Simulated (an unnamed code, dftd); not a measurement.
Species: CHO, charge 0, doublet. CHO (SMILES [CH]=O, doublet).
B3LYP-D3(BJ)/def2-TZVP minimum from the unnamed code:
```
C
O 1 1.1718
H 1 1.1249 2 124.43
```
Charge 0, spin multiplicity 2.

Wanted: enthalpy of formation at 298 K (by atomisation, with harmonic B3LYP-D3(BJ) thermal terms and the atoms' measured values of the G2/97 table; no spin-orbit terms), in kcal/mol. UHF or UKS for unpaired electrons; spin-orbit terms are left out. Correlated methods leave the cores frozen. Rows without X2C or -DK are non-relativistic. CBS(X,Y): correlation extrapolated as X^-3, Hartree-Fock from the larger set (Q,5: extrapolated as (X+1)exp(-9√X)). A bracket is a step between two methods taken in the basis named. Functionals run without relativity, which enters their misses. Double hybrids freeze cores in their MP2 part. 'core' is core correlation in cc-pwCVTZ, 'X2C' scalar relativity in cc-pVTZ-DK, both at CCSD(T). For partners of very few electrons the exact lower level stands in for a higher one.

Compared with CCSD(T)/CBS(cc-pVQZ,cc-pV5Z) + [CCSDT(Q) - CCSD(T)]/cc-pVTZ + [CCSDTQ - CCSDT(Q)]/cc-pVDZ + core + X2C (unnamed code): 9.7 kcal/mol.

Costs are rough ratios of core time, to one figure, on one kind of shared machine, summed over the single points of the molecules; atoms, geometries and frequencies are left out. The first row took roughly 1 core seconds; short runs hold start-up time.

| level | program | cost relative to the first row | difference (kcal/mol) |
|---|---|---|---|
| PBE0-D4/def2-TZVPD | unnamed code + dftd4 | 1 | -1.4 |
| PBE0/def2-TZVPD | unnamed code | 1 | -1.1 |
| B2GP-PLYP-D3(BJ)/def2-TZVPD | unnamed code + dftd3 | 2 | 2.8 |
| CCSD(T)/CBS(cc-pVTZ,cc-pVQZ) | unnamed code | 30 | 1.3 |
| CCSD(T)/CBS(cc-pVTZ,cc-pVQZ) + core + X2C | unnamed code | 50 | 0.4 |
| CCSDT(Q)/cc-pVTZ | unnamed code | 200 | 9.3 |
| CCSDTQ/cc-pVDZ | unnamed code | 700 | 23.6 |

The dearest row costs roughly 700 times the first. Costs within a factor of two don't rank. The table holds for this case alone.
